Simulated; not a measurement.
# BNH2 (SMILES B[N]) at U-revPBE/STO-3G

What is the energy change on altering one bond length of BNH2 at U-revPBE/STO-3G? 

The calculation is run with an electronic-structure code.

50 further runs of the same task are left out: 50 set aside as unsound or not needed.

## 1. Starting point

The species is BNH2 (4 atoms), meant as a triplet with charge 0. As SMILES, `B[N]`. The coordinates come from a GFN2-xTB relaxation.

Bond lengths: B1–N2 1.312 Å, B1–H3 1.184 Å, B1–H4 1.184 Å. Angles: N2–B1–H3 118.7°, N2–B1–H4 118.7°, H3–B1–H4 122.6°.

## 2. A single-point energy at U-revPBE/STO-3G

run.yaml

```yaml
crystal:
  periodic: [false, false, false]
  atoms:
    - symbol: B
      position_ang: [-0.035750, 0.006580, -0.023930]
    - symbol: "N"
      position_ang: [1.041780, -0.191660, 0.697680]
    - symbol: H
      position_ang: [-1.056920, -0.473990, 0.334600]
    - symbol: H
      position_ang: [0.050890, 0.659060, -1.008340]
basis:
  gaussian:
    orbitals: STO-3G
magnetization:
  spin_polarized: true
  initial_magnetization: 2
hamiltonian:
  xc: {name: revPBE}
accuracy: high
```

Command:

```bash
$ dft run run.yaml --threads 1 --pin off --max-ram 2610MiB --events-out events.jsonl --progress --plain --runs-dir runs
```

Standard output:

```text
Warning: RAYON_NUM_THREADS=1 ignored (pool sized by the plan → 1); use --threads N
Functional definition: revPBE
  name "revPBE"
  parameter kappa = 1.245
  parameter beta = 0.06672455060314922
  exchange = pbe_x(kappa = kappa, mu = beta*pi^2/3)
  correlation = pbe_c(beta = beta)
188 factors; integrals over basis functions are off by at most 8.2e-9 eV
mean field evaluation 1: about -2165.7144 eV, gradient 5.7e0 eV
mean field evaluation 2: about -2163.5853 eV, gradient 1.8e1 eV
mean field evaluation 4: about -2165.9512 eV, gradient 6.5e-1 eV
mean field evaluation 8: about -2165.9202 eV, gradient 4.0e-3 eV
mean field evaluation 16: about -2165.9338 eV, gradient 1.8e-1 eV
mean field evaluation 32: about -2165.9351 eV, gradient 2.8e-3 eV
mean field -2165.93511335 eV, -79.5966472921 hartree, gradient 1.8e-8 eV, S^2 2.001919; 4 other end points of the search recorded, 0 dependent functions left out
reference -2165.93511512 eV, -79.5966473571 hartree; 8, 6 occupied and 4, 6 virtual orbitals, 188 factors
Total energy: -2165.93511512 eV, -79.5966473571 hartree
```

Run time: 2.8 s. Hardware: 1 thread of Arm Neoverse V1, shared host; peak memory 0.1 GiB.

## 3. The distorted shape, same level

input.yaml

```yaml
crystal:
  periodic: [false, false, false]
  atoms:
    - {symbol: B, position_ang: [-0.057407, -0.156521, 0.222144]}
    - {symbol: "N", position_ang: [1.020123, -0.354761, 0.943754]}
    - {symbol: H, position_ang: [-1.078577, -0.637091, 0.580674]}
    - {symbol: H, position_ang: [0.050890, 0.659060, -1.008340]}
basis:
  gaussian:
    orbitals: STO-3G
hamiltonian:
  xc: {name: revPBE}
accuracy: high
magnetization:
  spin_polarized: true
  initial_magnetization: 2
```

Command:

```bash
$ dft run input.yaml --threads 1 --pin off --max-ram 2610MiB --events-out events.jsonl --progress --plain --runs-dir runs
```

Standard output (excerpt; [...] marks lines left out):

```text
Warning: RAYON_NUM_THREADS=1 ignored (pool sized by the plan → 1); use --threads N
[... 6 set-up lines as earlier in the session ...]
187 factors; integrals over basis functions are off by at most 1.1e-8 eV
mean field evaluation 1: about -2164.9047 eV, gradient 6.7e0 eV
mean field evaluation 2: about -2162.0414 eV, gradient 2.2e1 eV
mean field evaluation 4: about -2165.2244 eV, gradient 1.2e0 eV
mean field evaluation 8: about -2165.1882 eV, gradient 8.5e-3 eV
mean field evaluation 16: about -2165.1882 eV, gradient 3.7e-6 eV
mean field evaluation 32: about -2164.7987 eV, gradient 6.1e0 eV
mean field -2165.20337085 eV, -79.5697562511 hartree, gradient 2.0e-8 eV, S^2 2.003897; 3 other end points of the search recorded, 0 dependent functions left out
reference -2165.20337267 eV, -79.5697563180 hartree; 8, 6 occupied and 4, 6 virtual orbitals, 187 factors
Total energy: -2165.20337267 eV, -79.5697563180 hartree
```

Run time: 2.3 s. Hardware: 1 thread of Arm Neoverse V1, shared host; peak memory 0.1 GiB.

## 4. What came out

Level: U-revPBE/STO-3G.

| quantity | value |
| --- | --- |
| first shape: total energy | -79.59665 Eh |
| first shape: ⟨S²⟩ | 2.002 |
| distorted shape: total energy | -79.56976 Eh |
| distorted shape: ⟨S²⟩ | 2.004 |
| energy change with the B1–H4 bond stretched from 1.184 to 1.480 Å | 0.732 eV |

With the B1–H4 bond stretched from 1.184 to 1.480 Å the energy rises by 0.73 eV (16.9 kcal/mol). The first shape isn't relaxed at this level, so the change isn't measured from a minimum. The minimal basis adds a large error of its own.
